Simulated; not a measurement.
# CFSi: the cost of one run

Method: the levels named in each step.

### Step 1. The starting structure

Bond lengths: F1–C2 1.340 Å, C2–Si3 1.726 Å. Angles: F1–C2–Si3 180.0°.

Structure file:

```xyz
3

F     0.0000    0.0000   -1.4684
C     0.0000    0.0000   -0.1288
Si    0.0000    0.0000    1.5973
```

### Step 2. A rough first relaxation, PBE-D4/def2-SVP

This run stands in another session on the same molecule. It ended at:

```xyz
3

F     0.0000    0.0000   -1.4329
C     0.0000    0.0000   -0.1437
Si    0.0000    0.0000    1.5766
```

### Step 3. Relaxation, PBE0-D4/def2-TZVPP

This run stands in another session on the same molecule. It ended at:

```xyz
3

F     0.0000    0.0000   -1.4128
C     0.0000    0.0000   -0.1368
Si    0.0000    0.0000    1.5496
```

### Step 4. Relaxation, CCSD(T)/cc-pV(T+d)Z

Contents of input.yaml:

```yaml
crystal:
  periodic: [false, false, false]
  atoms:
    - { symbol: F, position_ang: [0.0, 0.0, -1.4128455] }
    - { symbol: C, position_ang: [0.0, 0.0, -0.13680087] }
    - { symbol: Si, position_ang: [0.0, 0.0, 1.54964639] }
magnetization:
  spin_polarized: true
  initial_magnetization: 1
basis:
  gaussian: { orbitals: "cc-pV(T+d)Z.json" }
correlation:
  method: ccsd_t
scf:
  omitted_lower_state_checks: [cluster_reference]
relax:
  f_tol: 0.002
  max_steps: 40
```

Started as:

```
> dft run input.yaml --threads 4 --pin off --max-ram 10240MiB --backend cpu --events-out ev --progress --plain --runs-dir out
```

What time and memory should one allow on 4 threads of Intel Xeon at 2.50GHz (Skylake/Cascade Lake), shared host?

About 4.8 min, with a peak of 1.1 GiB.
